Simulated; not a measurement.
Input file:

```yaml
crystal:
  periodic: [false, false, false]
  atoms:
    - {symbol: Si, position_ang: [0.000000, -0.407688, 0.000000]}
    - {symbol: O, position_ang: [0.000000, 0.433283, -1.420578]}
    - {symbol: O, position_ang: [0.000000, 0.433283, 1.420578]}
    - {symbol: H, position_ang: [1.261156, -1.197707, 0.000000]}
    - {symbol: H, position_ang: [-1.261157, -1.197707, 0.000000]}
basis:
  gaussian: {orbitals: cc-pVDZ}
magnetization: {spin_polarized: true, initial_magnetization: 2}
hamiltonian: {xc: {name: B3LYP}}
```

```sh
$ dft run in.yaml --threads 1 --pin off --events-out ev --progress --plain --max-ram 4096MiB --backend cpu
```

Log:

```
523 factors; integrals over basis functions are off by at most 8.3e-4 eV
mean field evaluation 1: about -11994.7276 eV, gradient 3.8e1 eV
mean field evaluation 2: about -11972.4773 eV, gradient 8.0e1 eV
mean field evaluation 4: about -12000.2941 eV, gradient 7.8e0 eV
mean field evaluation 8: about -12000.6394 eV, gradient 5.4e-1 eV
mean field evaluation 16: about -12000.6416 eV, gradient 2.8e-3 eV
mean field evaluation 32: about -12001.8509 eV, gradient 3.7e-5 eV
mean field evaluation 64: about -12001.6654 eV, gradient 2.6e0 eV
mean field -12001.85090261 eV, -441.0598855244 hartree, gradient 1.1e-6 eV, S^2 2.007727; 4 other end points of the search recorded, 0 dependent functions left out
reference -12001.85108637 eV, -441.0598922772 hartree; 17, 15 occupied and 39, 41 virtual orbitals, 523 factors
Total energy: -12001.85108637 eV, -441.0598922772 hartree
```

Ran on 1 thread of AMD EPYC 7R13, shared host: 5.5 s wall, 0.19 GiB peak host memory.
